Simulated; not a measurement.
# Ligand exchange: NaF + C2H4S → NaSH + C2H3F

Species: NaF, singlet; C2H4S `C=CS`, singlet; NaSH `[Na][SH]`, singlet; C2H3F `C=CF`, singlet. The partners trade F for SH: Na–F and C–SH bonds give way to Na–SH and C–F.

Shapes, held fixed at every level: PBE0-D4/def2-TZVP. Flexible molecules stand in one conformer, not always the lowest. Programs: an electronic-structure code. Electronic energies: no zero-point or thermal term.

```csv
level,kind,ΔE (kJ/mol),less CCSD(T)/def2-TZVPP,core time (sum over the molecules)
PBE-D4/def2-TZVPP,GGA,+32.7,+3.9,6.8 s
B3LYP-D4/def2-TZVPP,global hybrid,+31.9,+3.1,8.6 s
wB97X-V/def2-TZVPP,range-separated hybrid,+29.7,+0.9,19 s
B2PLYP/def2-TZVPP,double hybrid,+32.4,+3.6,11 s
MP2/def2-TZVPP,perturbation theory,+41.9,+13.1,–
CCSD/def2-TZVPP,coupled cluster or CI,+26.5,-2.3,–
CCSD(T)/def2-TZVPP,coupled cluster or CI,+28.8,0.0,45 s
```

The highest level, CCSD(T)/def2-TZVPP, gives ΔE = +28.8 kJ/mol; the levels span +26.5 to +41.9. The column of differences is taken from that level and isn't an error. No measured value is set beside it here. Correlated rows may include outer-core shells of Na, which these sets cover unevenly. Core time is wall time times threads, on shared x86 and Arm servers, and rough.

Timing: 23 timed runs behind this (inputs of 2 to 7 atoms) took 0.4 to 30 s of wall time each (median 1.4 s), on 2 threads of AMD EPYC 7R13 (where recorded). Some hosts were shared, so the times are rough. The program was a development build.
